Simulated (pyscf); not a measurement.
SiH₄ (SMILES [SiH4]) + O (SMILES [O]) [triplet] → O=SiH₂ (SMILES O=[SiH2]) + H• (SMILES [H]) + H• (SMILES [H]), gas phase, triplet surface. PySCF, gas phase, ωB97X-D3(BJ)/def2-SVP geometries. MP2 and CC: frozen core, UHF for open shells. ΔMP2 is the change of the MP2 total energy from the triple- to the quadruple-zeta basis. ΔG in kcal/mol from CCSD(T)/def2-TZVPP + ΔMP2(QZVPP) energies (ideal gas, 1 atm, RRHO with modes under 100 cm⁻¹ raised to 100, one conformer, R ln 2 for chiral ones without a mode under 150 cm⁻¹).

| T (K) | ΔG |
|---|---|
| 298 | +8.2 |
| 600 | -0.0 |
| 900 | ? |
| 1200 | -17.7 |

Question: Fit a line to the three values and predict ΔG at 900 K, at 1 atm of each gas.

Answer: Least squares gives ΔG = +17.0 − 28.8 × T/1000 K, so ΔS is about +120 J/(mol K) and ΔH about +17.0 kcal/mol over this range (ΔH at 298 K: +15.9). At 900 K the line gives -8.9; the computed value is -8.7. The line crosses zero near 590 K, slightly below the computed crossing at about 600 K in the table; 1 kcal/mol in the energy moves the crossing by 35 K. This is thermodynamics alone and says nothing of the barrier. The CCSD(T) − MP2 part came from the unnamed code, without density fitting, on the same reference. Left out: orbital degeneracy and the spin-orbit lowering of O.
